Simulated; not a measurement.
1T (CdI2-type) TiTe2, treated with PBE-D3(BJ) (PAW).

Problem. Predict the interlayer binding energy, layer repeat distance and gap between the layers.

Solution. 
- interlayer binding energy: 39.2 meV/Å²
- layer repeat distance: 6.378 Å
- gap between the layers: 2.919 Å

Note: the volume lies 6 % below that of the published cell.

Spin–orbit coupling is not included.

Computed values are for the static lattice.
